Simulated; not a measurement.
**Question.** Name a neutral molecule of C, F, N, O and H with LUMO energy (B3LYP/def2-TZVPP) between -1.00 and -0.70 eV and HOMO energy (B3LYP/def2-TZVPP) between -7.75 and -7.45 eV (PBE0-D4/def2-TZVP geometry).

**Answer.** `C=NC(C)(O)F` (-0.97 eV, -7.67 eV); `CC(O)(F)C=N` (-0.97 eV, -7.63 eV). Other molecules can fit too; these were computed, each in one conformer that needn't be the lowest.

B3LYP here is the variant with VWN-RPA as its local correlation; programs differ in this.

Wall-clock time of a run on species here: PBE0-D4/def2-TZVP vibrational analysis, 2.4 min. It ran on 4 threads (processor not recorded). Development build of the program.
